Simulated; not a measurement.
## Which is lower?

The two ends of one reaction step of C$_{2}$H$_{6}$FS (charge -1), closed shell (PBE0-D4/def2-TZVPD).

A:

F1  (-2.120, 0.340, 1.693)
C2  (0.918, -0.363, 0.256)
C3  (2.123, -0.629, -0.227)
H4  (-2.191, 1.767, -1.300)
S5  (-2.521, 0.468, -1.203)
H6  (0.053, -0.168, -0.378)
H7  (0.729, -0.324, 1.325)
H8  (2.976, -0.820, 0.420)
H9  (2.308, -0.666, -1.297)
H10  (-2.275, 0.396, 0.710)
(Å)

B:

| atom | x (Å) | y (Å) | z (Å) |
| --- | --- | --- | --- |
| F1 | 0.4145 | -2.0639 | 1.1068 |
| C2 | 0.1394 | -0.7393 | 0.7060 |
| C3 | 0.5541 | -0.5180 | -0.7164 |
| H4 | 0.0121 | -1.1856 | -1.3925 |
| S5 | -0.7885 | 2.7948 | 0.1754 |
| H6 | 0.6723 | -0.0734 | 1.3868 |
| H7 | -0.9299 | -0.5696 | 0.8419 |
| H8 | 0.3108 | 0.5242 | -0.9578 |
| H9 | 1.6282 | -0.6819 | -0.8436 |
| H10 | -2.0129 | 2.5126 | -0.3067 |

Computed with an electronic-structure code (basis: def2-TZVPPD); correlated methods freeze the cores. B3LYP uses VWN-RPA correlation.

Question: Which structure is lower at CCSD(T), and by how much? (Judge from chemistry; the value comes from the calculation.)

Answer: By the calculation: A, by 9.5 kJ/mol (electronic energy, against the other). By their contacts, A is a complex of C₂H₄ ([CH2][CH2]) + HF + HS, total charge -1 and B is a complex of C₂H₅F ([CH3][CH2][F]) + HS, total charge -1.

Question: Do the other methods give the same order? (Judge from chemistry; the calculation decides.)

Answer: By the calculation: Not all: SPW92, B97M-V, PBE0-D4, r2SCAN0-D4, BHLYP-D4, wB97X-V, PBE-QIDH, HF give the other order.

```csv
method,E(B) − E(A) (kJ/mol)
SPW92,-2.8
PBE-D4,12.0
BLYP-D4,23.1
r2SCAN-D4,2.8
B97M-V,-5.0
PBE0-D4,-0.5
B3LYP-D4,11.9
r2SCAN0-D4,-4.6
BHLYP-D4,-2.7
CAM-B3LYP-D4,3.1
wB97X-V,-6.6
wB97M-V,1.9
B2PLYP,11.8
PBE-QIDH,-3.9
RPA on PBE,7.1
HF,-11.5
MP2,11.0
CCSD,4.2
CCSD(T),9.5
```

The T1 diagnostic stays at or below 0.012.

Labels in which every atom is bracketed show which atoms are joined, not bond orders.

For scale, one of the runs: CCSD(T)/def2-TZVPPD, 267 basis functions, launched by `dft run in.yaml --threads 4 --pin off --events-out ev --progress --plain --max-ram 9574MiB`. The run took 94 s on 4 CPU threads of a Oxide Virtual Turin-like (shared host), with 6.8 GiB of host memory at its peak.
